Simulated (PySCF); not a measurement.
**C2H2FNO (SMILES N#COCF): levels of theory compared**

Wanted: a comparison of 4 runs (MP2/cc-pV(D+d)Z, MP2/cc-pVDZ, MP2/cc-pV(T+d)Z, MP2/cc-pVTZ) of C2H2FNO. 

Program for the calculation: PySCF 2.14.0.

**1. The molecule**

The species is C2H2FNO (7 atoms), meant as a singlet with charge 0. As SMILES, `N#COCF`. The coordinates come from a PBE0-D4/def2-TZVP relaxation. This is a higher conformer, about 8 kJ/mol above the lowest found by a separate search.

Bond lengths: N1–C2 1.154 Å, C2–O3 1.284 Å, O3–C4 1.436 Å, C4–F5 1.336 Å, C4–H6 1.093 Å, C4–H7 1.093 Å. Angles: N1–C2–O3 178.9°, C2–O3–C4 114.3°, O3–C4–F5 105.4°, O3–C4–H6 109.0°, O3–C4–H7 109.0°, F5–C4–H6 110.2°, F5–C4–H7 110.2°, H6–C4–H7 112.8°.

**2. The energy at MP2/cc-pV(D+d)Z (run 1)**

File run.py:

```python
from pyscf import gto, mp

mol = gto.M(
    atom='''
N        1.845800      -0.989600       1.394100
C        1.086400      -0.857300       0.535600
O        0.249300      -0.730400      -0.430000
C       -0.589600       0.431400      -0.337100
F       -1.373100       0.390700      -1.418800
H       -1.195200       0.361300       0.569800
H        0.037700       1.326000      -0.359300
''',
    verbose=4,
    max_memory=1860,
    basis='cc-pv(d+d)z',
)

mf = mol.RHF()
mf.conv_tol = 1e-10
mf.kernel()
if not mf.converged:
    mf = mf.newton().run(mf.mo_coeff, mf.mo_occ)

pt = mp.MP2(mf, frozen=5).run()
e_final = pt.e_tot
print('Final energy', e_final)
```

Run with:

```console
$ OMP_NUM_THREADS=1 python run.py
```

The log of the run:

```text
PySCF version 2.14.0

[INPUT] num. atoms = 7
[INPUT] num. electrons = 38
[INPUT] charge = 0
[INPUT] spin (= nelec alpha-beta = 2S) = 0
[INPUT] symmetry False subgroup None
[INPUT] Mole.unit = angstrom
[INPUT] Symbol           X                Y                Z      unit          X                Y                Z       unit  Magmom
[INPUT]  1 N      1.845800000000  -0.989600000000   1.394100000000 AA    3.488056480722  -1.870072972870   2.634467190256 Bohr   0.0
[INPUT]  2 C      1.086400000000  -0.857300000000   0.535600000000 AA    2.052998461727  -1.620062206590   1.012137312317 Bohr   0.0
[INPUT]  3 O      0.249300000000  -0.730400000000  -0.430000000000 AA    0.471108722854  -1.380255961382  -0.812582233563 Bohr   0.0
[INPUT]  4 C     -0.589600000000   0.431400000000  -0.337100000000 AA   -1.114182523044   0.815227850137  -0.637026676591 Bohr   0.0
[INPUT]  5 F     -1.373100000000   0.390700000000  -1.418800000000 AA   -2.594782941640   0.738315996868  -2.681143425533 Bohr   0.0
[INPUT]  6 H     -1.195200000000   0.361300000000   0.569800000000 AA   -2.258600664080   0.682758048805   1.076765945777 Bohr   0.0
[INPUT]  7 H      0.037700000000   1.326000000000  -0.359300000000 AA    0.071242674896   2.505776841173  -0.678978596556 Bohr   0.0

nuclear repulsion = 158.047969958921
number of shells = 19
number of NR pGTOs = 144
number of NR cGTOs = 80
basis = cc-pv(d+d)z
ecp = {}

******** <class 'pyscf.scf.hf.RHF'> ********
method = RHF
initial guess = minao
damping factor = 0
level_shift factor = 0
DIIS = <class 'pyscf.scf.diis.CDIIS'>
diis_start_cycle = 1
diis_space = 8
diis_damp = 0
SCF conv_tol = 1e-10
SCF conv_tol_grad = None
SCF max_cycles = 50
direct_scf = True
direct_scf_tol = 1e-13
Set gradient conv threshold to 1e-05
Initial guess from minao.
init E= -306.527468039357
  HOMO = -0.32391392332287  LUMO = 0.115705092168644  gap/eV = 11.96264
cycle= 1 E= -305.452224618729  delta_E= 1.08  |g|= 0.832  |ddm|= 4.48
  HOMO = -0.459680881571998  LUMO = 0.105100491018811  gap/eV = 15.36848
cycle= 2 E= -305.549097485086  delta_E= -0.0969  |g|= 0.602  |ddm|= 1.84
  HOMO = -0.459939850066069  LUMO = 0.151719447539205  gap/eV = 16.64410
cycle= 3 E= -305.619542805627  delta_E= -0.0704  |g|= 0.095  |ddm|= 0.855
  HOMO = -0.448847317144148  LUMO = 0.160223366352255  gap/eV = 16.57366
cycle= 4 E= -305.622123458966  delta_E= -0.00258  |g|= 0.0439  |ddm|= 0.174
  HOMO = -0.450925333701065  LUMO = 0.161218273122323  gap/eV = 16.65728
cycle= 5 E= -305.622688723851  delta_E= -0.000565  |g|= 0.0108  |ddm|= 0.0828
  HOMO = -0.452406458281937  LUMO = 0.161009959519554  gap/eV = 16.69191
cycle= 6 E= -305.622739039617  delta_E= -5.03e-05  |g|= 0.00411  |ddm|= 0.0231
  HOMO = -0.452401362715017  LUMO = 0.161192211727604  gap/eV = 16.69673
cycle= 7 E= -305.622748554882  delta_E= -9.52e-06  |g|= 0.000987  |ddm|= 0.012
  HOMO = -0.452361152946075  LUMO = 0.161217585511597  gap/eV = 16.69633
cycle= 8 E= -305.622749299493  delta_E= -7.45e-07  |g|= 0.000441  |ddm|= 0.00257
  HOMO = -0.452462824415183  LUMO = 0.161232537448734  gap/eV = 16.69950
cycle= 9 E= -305.622749547982  delta_E= -2.48e-07  |g|= 0.000214  |ddm|= 0.00144
  HOMO = -0.452463454655128  LUMO = 0.161231451201734  gap/eV = 16.69949
cycle= 10 E= -305.622749620039  delta_E= -7.21e-08  |g|= 6.63e-05  |ddm|= 0.000979
  HOMO = -0.452474405608779  LUMO = 0.161229886888415  gap/eV = 16.69974
cycle= 11 E= -305.622749625621  delta_E= -5.58e-09  |g|= 1.65e-05  |ddm|= 0.000321
  HOMO = -0.452475706057732  LUMO = 0.161230415926179  gap/eV = 16.69979
cycle= 12 E= -305.622749625724  delta_E= -1.03e-10  |g|= 7.7e-06  |ddm|= 3.83e-05
  HOMO = -0.452474599082163  LUMO = 0.161230366346694  gap/eV = 16.69976
cycle= 13 E= -305.622749625748  delta_E= -2.32e-11  |g|= 2.08e-06  |ddm|= 1.98e-05
  HOMO = -0.452474788182282  LUMO = 0.161230402385121  gap/eV = 16.69977
Extra cycle  E= -305.622749625748  delta_E= -9.09e-13  |g|= 1.4e-06  |ddm|= 4.62e-06
converged SCF energy = -305.622749625748

******** <class 'pyscf.mp.mp2.RMP2'> ********
nocc = 14, nmo = 75
frozen orbitals 5
E(RMP2) = -306.399857207901  E_corr = -0.777107582152152
E(SCS-RMP2) = -306.375858154179  E_corr = -0.753108528430441
E_corr(same-spin) = -0.207023734790932
E_corr(oppo-spin) = -0.57008384736122
Final energy -306.3998572079006
```

Run time: 1.6 s. Hardware: 1 thread of Arm Neoverse V2, shared host; peak memory 0.19 GiB.

**3. A single-point energy at MP2/cc-pVDZ (run 2)**

File start.xyz:

```xyz
7
C2H2FNO
N      1.845800    -0.989600     1.394100
C      1.086400    -0.857300     0.535600
O      0.249300    -0.730400    -0.430000
C     -0.589600     0.431400    -0.337100
F     -1.373100     0.390700    -1.418800
H     -1.195200     0.361300     0.569800
H      0.037700     1.326000    -0.359300
```

File job.py:

```python
from pyscf import gto, scf, mp

mol = gto.M(
    atom='start.xyz',
    verbose=4,
    basis='cc-pvdz',
    max_memory=1860,
)

myscf = scf.RHF(mol)
myscf.conv_tol = 1e-10
myscf.kernel()
if not myscf.converged:
    myscf = myscf.newton().run(myscf.mo_coeff, myscf.mo_occ)

pt = mp.MP2(myscf, frozen=5).run()
e_final = pt.e_tot
print('E(%s) = %.9f' % ('MP2', e_final))
```

Run with:

```console
$ OMP_NUM_THREADS=1 python job.py
```

The log of the run:

```text
PySCF version 2.14.0

[INPUT] num. atoms = 7
[INPUT] num. electrons = 38
[INPUT] charge = 0
[INPUT] spin (= nelec alpha-beta = 2S) = 0
[INPUT] symmetry False subgroup None
[INPUT] Mole.unit = angstrom
[INPUT] Symbol           X                Y                Z      unit          X                Y                Z       unit  Magmom
[INPUT]  1 N      1.845800000000  -0.989600000000   1.394100000000 AA    3.488056480722  -1.870072972870   2.634467190256 Bohr   0.0
[INPUT]  2 C      1.086400000000  -0.857300000000   0.535600000000 AA    2.052998461727  -1.620062206590   1.012137312317 Bohr   0.0
[INPUT]  3 O      0.249300000000  -0.730400000000  -0.430000000000 AA    0.471108722854  -1.380255961382  -0.812582233563 Bohr   0.0
[INPUT]  4 C     -0.589600000000   0.431400000000  -0.337100000000 AA   -1.114182523044   0.815227850137  -0.637026676591 Bohr   0.0
[INPUT]  5 F     -1.373100000000   0.390700000000  -1.418800000000 AA   -2.594782941640   0.738315996868  -2.681143425533 Bohr   0.0
[INPUT]  6 H     -1.195200000000   0.361300000000   0.569800000000 AA   -2.258600664080   0.682758048805   1.076765945777 Bohr   0.0
[INPUT]  7 H      0.037700000000   1.326000000000  -0.359300000000 AA    0.071242674896   2.505776841173  -0.678978596556 Bohr   0.0

nuclear repulsion = 158.047969958921
number of shells = 31
number of NR pGTOs = 144
number of NR cGTOs = 80
basis = cc-pvdz
ecp = {}

******** <class 'pyscf.scf.hf.RHF'> ********
method = RHF
initial guess = minao
damping factor = 0
level_shift factor = 0
DIIS = <class 'pyscf.scf.diis.CDIIS'>
diis_start_cycle = 1
diis_space = 8
diis_damp = 0
SCF conv_tol = 1e-10
SCF conv_tol_grad = None
SCF max_cycles = 50
direct_scf = True
direct_scf_tol = 1e-13
Set gradient conv threshold to 1e-05
[... 1 set-up line as earlier in the session ...]
init E= -306.527468039359
  HOMO = -0.323913923322883  LUMO = 0.115705092168599  gap/eV = 11.96264
cycle= 1 E= -305.452224618729  delta_E= 1.08  |g|= 0.832  |ddm|= 2.55
  HOMO = -0.459680881571964  LUMO = 0.105100491019002  gap/eV = 15.36848
cycle= 2 E= -305.549097485089  delta_E= -0.0969  |g|= 0.602  |ddm|= 0.891
  HOMO = -0.459939850066077  LUMO = 0.151719447539303  gap/eV = 16.64410
cycle= 3 E= -305.619542805627  delta_E= -0.0704  |g|= 0.095  |ddm|= 0.388
  HOMO = -0.448847317144157  LUMO = 0.160223366352394  gap/eV = 16.57366
cycle= 4 E= -305.622123458969  delta_E= -0.00258  |g|= 0.0439  |ddm|= 0.0942
  HOMO = -0.450925333701067  LUMO = 0.161218273122456  gap/eV = 16.65728
cycle= 5 E= -305.622688723851  delta_E= -0.000565  |g|= 0.0108  |ddm|= 0.0438
  HOMO = -0.45240645828193  LUMO = 0.161009959519649  gap/eV = 16.69191
cycle= 6 E= -305.622739039618  delta_E= -5.03e-05  |g|= 0.00411  |ddm|= 0.0146
  HOMO = -0.452401362715054  LUMO = 0.161192211727683  gap/eV = 16.69673
cycle= 7 E= -305.622748554881  delta_E= -9.52e-06  |g|= 0.000987  |ddm|= 0.00755
  HOMO = -0.45236115294605  LUMO = 0.161217585511537  gap/eV = 16.69633
cycle= 8 E= -305.622749299494  delta_E= -7.45e-07  |g|= 0.000441  |ddm|= 0.00161
  HOMO = -0.452462824415148  LUMO = 0.161232537448854  gap/eV = 16.69950
cycle= 9 E= -305.622749547981  delta_E= -2.48e-07  |g|= 0.000214  |ddm|= 0.000978
  HOMO = -0.452463454655162  LUMO = 0.161231451201788  gap/eV = 16.69949
cycle= 10 E= -305.62274962004  delta_E= -7.21e-08  |g|= 6.63e-05  |ddm|= 0.000675
  HOMO = -0.45247440560872  LUMO = 0.161229886888285  gap/eV = 16.69974
cycle= 11 E= -305.62274962562  delta_E= -5.58e-09  |g|= 1.65e-05  |ddm|= 0.00022
  HOMO = -0.452475706057746  LUMO = 0.161230415926079  gap/eV = 16.69979
cycle= 12 E= -305.622749625724  delta_E= -1.05e-10  |g|= 7.7e-06  |ddm|= 2.41e-05
  HOMO = -0.452474599082137  LUMO = 0.161230366346724  gap/eV = 16.69976
cycle= 13 E= -305.622749625747  delta_E= -2.26e-11  |g|= 2.08e-06  |ddm|= 1.15e-05
  HOMO = -0.452474788182294  LUMO = 0.161230402385136  gap/eV = 16.69977
Extra cycle  E= -305.622749625748  delta_E= -9.66e-13  |g|= 1.4e-06  |ddm|= 2.6e-06
converged SCF energy = -305.622749625748

******** <class 'pyscf.mp.mp2.RMP2'> ********
nocc = 14, nmo = 75
frozen orbitals 5
E(RMP2) = -306.3998572079  E_corr = -0.777107582152156
E(SCS-RMP2) = -306.375858154179  E_corr = -0.753108528430444
E_corr(same-spin) = -0.207023734790933
E_corr(oppo-spin) = -0.570083847361222
E(MP2) = -306.399857208
```

It took 1.5 s on 1 thread of Arm Neoverse V2, shared host; peak memory 0.18 GiB.

Run 3 isn't shown in full; the table further down has it.

**4. A single-point energy at MP2/cc-pVTZ (run 4)**

File input.py:

```python
from pyscf import gto, mp

molecule = gto.M(
    atom='''
N    1.845800  -0.989600   1.394100
C    1.086400  -0.857300   0.535600
O    0.249300  -0.730400  -0.430000
C   -0.589600   0.431400  -0.337100
F   -1.373100   0.390700  -1.418800
H   -1.195200   0.361300   0.569800
H    0.037700   1.326000  -0.359300
''',
    basis='cc-pvtz',
    verbose=4,
    charge=0,
    max_memory=1860,
)

mf = molecule.RHF()
mf.conv_tol = 1e-10
mf.kernel()
if not mf.converged:
    mf = mf.newton().run(mf.mo_coeff, mf.mo_occ)

pt = mp.MP2(mf, frozen=5).run()
e_tot = pt.e_tot
print('E(%s) = %.9f' % ('MP2', e_tot))
```

Run with:

```console
$ OMP_NUM_THREADS=1 python input.py
```

The log of the run:

```text
PySCF version 2.14.0

[INPUT] num. atoms = 7
[INPUT] num. electrons = 38
[INPUT] charge = 0
[INPUT] spin (= nelec alpha-beta = 2S) = 0
[INPUT] symmetry False subgroup None
[INPUT] Mole.unit = angstrom
[INPUT] Symbol           X                Y                Z      unit          X                Y                Z       unit  Magmom
[INPUT]  1 N      1.845800000000  -0.989600000000   1.394100000000 AA    3.488056480722  -1.870072972870   2.634467190256 Bohr   0.0
[INPUT]  2 C      1.086400000000  -0.857300000000   0.535600000000 AA    2.052998461727  -1.620062206590   1.012137312317 Bohr   0.0
[INPUT]  3 O      0.249300000000  -0.730400000000  -0.430000000000 AA    0.471108722854  -1.380255961382  -0.812582233563 Bohr   0.0
[INPUT]  4 C     -0.589600000000   0.431400000000  -0.337100000000 AA   -1.114182523044   0.815227850137  -0.637026676591 Bohr   0.0
[INPUT]  5 F     -1.373100000000   0.390700000000  -1.418800000000 AA   -2.594782941640   0.738315996868  -2.681143425533 Bohr   0.0
[INPUT]  6 H     -1.195200000000   0.361300000000   0.569800000000 AA   -2.258600664080   0.682758048805   1.076765945777 Bohr   0.0
[INPUT]  7 H      0.037700000000   1.326000000000  -0.359300000000 AA    0.071242674896   2.505776841173  -0.678978596556 Bohr   0.0

nuclear repulsion = 158.047969958921
number of shells = 57
number of NR pGTOs = 242
number of NR cGTOs = 178
basis = cc-pvtz
ecp = {}

******** <class 'pyscf.scf.hf.RHF'> ********
method = RHF
initial guess = minao
damping factor = 0
level_shift factor = 0
DIIS = <class 'pyscf.scf.diis.CDIIS'>
diis_start_cycle = 1
diis_space = 8
diis_damp = 0
SCF conv_tol = 1e-10
SCF conv_tol_grad = None
SCF max_cycles = 50
direct_scf = True
direct_scf_tol = 1e-13
Set gradient conv threshold to 1e-05
[... 1 set-up line as earlier in the session ...]
init E= -306.596824665725
  HOMO = -0.325379285949914  LUMO = 0.107869273715528  gap/eV = 11.78929
cycle= 1 E= -305.552266802834  delta_E= 1.04  |g|= 0.84  |ddm|= 1.99
  HOMO = -0.466072888699035  LUMO = 0.0784005898119293  gap/eV = 14.81588
cycle= 2 E= -305.64653345446  delta_E= -0.0943  |g|= 0.618  |ddm|= 0.712
  HOMO = -0.464370301374679  LUMO = 0.117175989270546  gap/eV = 15.82468
cycle= 3 E= -305.715936874537  delta_E= -0.0694  |g|= 0.0998  |ddm|= 0.285
  HOMO = -0.452287424596502  LUMO = 0.123425751138109  gap/eV = 15.66595
cycle= 4 E= -305.718543487642  delta_E= -0.00261  |g|= 0.0456  |ddm|= 0.0743
  HOMO = -0.454588831530099  LUMO = 0.124248736192285  gap/eV = 15.75097
cycle= 5 E= -305.719119586185  delta_E= -0.000576  |g|= 0.0117  |ddm|= 0.0329
  HOMO = -0.455944141393811  LUMO = 0.124080241881172  gap/eV = 15.78327
cycle= 6 E= -305.719173213352  delta_E= -5.36e-05  |g|= 0.00451  |ddm|= 0.0106
  HOMO = -0.455948065797696  LUMO = 0.124216573484123  gap/eV = 15.78708
cycle= 7 E= -305.71918415182  delta_E= -1.09e-05  |g|= 0.00117  |ddm|= 0.00549
  HOMO = -0.455911850970985  LUMO = 0.124250560096449  gap/eV = 15.78702
cycle= 8 E= -305.719185060164  delta_E= -9.08e-07  |g|= 0.000481  |ddm|= 0.00134
  HOMO = -0.45601062203724  LUMO = 0.12426622050965  gap/eV = 15.79014
cycle= 9 E= -305.719185312415  delta_E= -2.52e-07  |g|= 0.000242  |ddm|= 0.000708
  HOMO = -0.456010022324577  LUMO = 0.124265032473167  gap/eV = 15.79009
cycle= 10 E= -305.719185399498  delta_E= -8.71e-08  |g|= 8.87e-05  |ddm|= 0.000522
  HOMO = -0.456026407718092  LUMO = 0.124263155100351  gap/eV = 15.79048
cycle= 11 E= -305.719185409683  delta_E= -1.02e-08  |g|= 3.06e-05  |ddm|= 0.00021
  HOMO = -0.456027915698648  LUMO = 0.124263478555521  gap/eV = 15.79053
cycle= 12 E= -305.719185410106  delta_E= -4.23e-10  |g|= 1.07e-05  |ddm|= 3.71e-05
  HOMO = -0.456027237489135  LUMO = 0.124263190548396  gap/eV = 15.79051
cycle= 13 E= -305.719185410157  delta_E= -5.1e-11  |g|= 3.19e-06  |ddm|= 1.43e-05
  HOMO = -0.456027383427891  LUMO = 0.124263284613992  gap/eV = 15.79051
Extra cycle  E= -305.719185410158  delta_E= -8.53e-13  |g|= 2.24e-06  |ddm|= 3.06e-06
converged SCF energy = -305.719185410158

******** <class 'pyscf.mp.mp2.RMP2'> ********
nocc = 14, nmo = 173
frozen orbitals 5
E(RMP2) = -306.701517745871  E_corr = -0.982332335713409
E(SCS-RMP2) = -306.679395704894  E_corr = -0.960210294735661
E_corr(same-spin) = -0.252217509369727
E_corr(oppo-spin) = -0.730114826343683
E(MP2) = -306.701517746
```

It took 16 s on 1 thread of Arm Neoverse V2, shared host; peak memory 1.4 GiB.

**5. Overview of the runs**

```
run            level  energy (Eh)  dipole moment (D) of the reference  HOMO energy (eV)  LUMO energy (eV)  wall time
  1  MP2/cc-pV(D+d)Z  -306.399857                                3.15            -12.31              4.39      1.6 s
  2      MP2/cc-pVDZ  -306.399857                                3.15            -12.31              4.39      1.5 s
  3  MP2/cc-pV(T+d)Z  -306.701518                                3.21            -12.41              3.38       16 s
  4      MP2/cc-pVTZ  -306.701518                                3.21            -12.41              3.38       16 s
```

**6. What came out**

```
                                          quantity          value
                               run 4: total energy  -306.70152 Eh
       run 4: dipole moment (Hartree–Fock density)         3.21 D
        run 4: HOMO energy (Hartree–Fock orbitals)      -12.41 eV
        run 4: LUMO energy (Hartree–Fock orbitals)        3.38 eV
      run 4: HOMO–LUMO gap (Hartree–Fock orbitals)       15.79 eV
run 4: correlation energy (5 core orbitals frozen)     -982.3 mEh
```

In words: Over the runs the total energy spans 8.209 eV. All runs together took 35 s, the longest 16 s.
